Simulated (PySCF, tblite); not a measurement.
Isomers of C4H9PS. Computed with GFN2-xTB (tblite): harmonic, unscaled wavenumbers at the GFN2-xTB geometry, gas phase. The method is semi-empirical: single wavenumbers can be off by several per cent or more. Modes of hydrogen on phosphorus can be 10 to 20 % off. One conformer each.

Electronic energies: PBE0/pcSseg-1 single points on the GFN2-xTB geometries (PySCF, gas phase).

```json
{"SMILES": "C/C=P/CSC", "electronic energy, lowest = 0 (kcal/mol)": "30.8"}
{"SMILES": "C=CP(C)(C)=S", "electronic energy, lowest = 0 (kcal/mol)": "0.0"}
{"SMILES": "C=C(C)[P@H](C)=S", "electronic energy, lowest = 0 (kcal/mol)": "7.5"}
{"SMILES": "C[C@@H]1CC[P@@H]1=S", "electronic energy, lowest = 0 (kcal/mol)": "4.2"}
```

**Question.** How do GFN2-xTB zero-point energies change the relative energies?

**Answer.** 
```json
{"SMILES": "C=CP(C)(C)=S", "ZPE (kcal/mol)": "73.2", "of it from modes above 1550 cm⁻¹": "41.3", "electronic (kcal/mol)": "0.0", "with ZPE, lowest = 0 (kcal/mol)": "0.0", "lowest mode (cm⁻¹)": "73", "rings": "0"}
{"SMILES": "C[C@@H]1CC[P@@H]1=S", "ZPE (kcal/mol)": "75.5", "of it from modes above 1550 cm⁻¹": "37.4", "electronic (kcal/mol)": "4.2", "with ZPE, lowest = 0 (kcal/mol)": "6.6", "lowest mode (cm⁻¹)": "101", "rings": "1"}
{"SMILES": "C=C(C)[P@H](C)=S", "ZPE (kcal/mol)": "73.0", "of it from modes above 1550 cm⁻¹": "40.2", "electronic (kcal/mol)": "7.5", "with ZPE, lowest = 0 (kcal/mol)": "7.3", "lowest mode (cm⁻¹)": "19", "rings": "0"}
{"SMILES": "C/C=P/CSC", "ZPE (kcal/mol)": "74.1", "of it from modes above 1550 cm⁻¹": "38.6", "electronic (kcal/mol)": "30.8", "with ZPE, lowest = 0 (kcal/mol)": "31.7", "lowest mode (cm⁻¹)": "35", "rings": "0"}
```

The zero-point energies span 2.5 kcal/mol, from `C=C(C)[P@H](C)=S` to `C[C@@H]1CC[P@@H]1=S`. The order is unchanged.

**Question.** And how do the electronic energies of GFN2-xTB itself compare?

**Answer.** `C=CP(C)(C)=S` 13.2; `C[C@@H]1CC[P@@H]1=S` 0.0; `C=C(C)[P@H](C)=S` 10.0; `C/C=P/CSC` 40.3 kcal/mol, lowest = 0. Against the energies above, taken from the same isomer `C=CP(C)(C)=S`, the largest difference is 17.4 kcal/mol.

**Question.** What do entropy and thermal enthalpy add at 298.15 K and 1 bar (rigid rotor, harmonic oscillator, one conformer each)?

**Answer.** 
```json
{"SMILES": "C=CP(C)(C)=S", "point group": "Cs", "symmetry number": "1", "S (cal/(mol K))": "92.4", "H − H(0) (kcal/mol)": "6.33", "ZPE + H − H(0) − TS (kcal/mol)": "51.9"}
{"SMILES": "C[C@@H]1CC[P@@H]1=S", "point group": "C1", "symmetry number": "1", "S (cal/(mol K))": "84.7", "H − H(0) (kcal/mol)": "5.21", "ZPE + H − H(0) − TS (kcal/mol)": "55.4"}
{"SMILES": "C/C=P/CSC", "point group": "C1", "symmetry number": "1", "S (cal/(mol K))": "94.9", "H − H(0) (kcal/mol)": "6.31", "ZPE + H − H(0) − TS (kcal/mol)": "52.1"}
```

Not tabulated: `C=C(C)[P@H](C)=S` (lowest mode only 19 cm⁻¹).

Wall time of the runs with 15 atoms in the input, where recorded: PBE0/pcSseg-1 NMR shielding in PySCF (4 runs), 19 to 74 s each. They ran on one thread of Arm Neoverse V1 (where recorded). The times give a sense of scale. Some hosts were shared with other jobs.
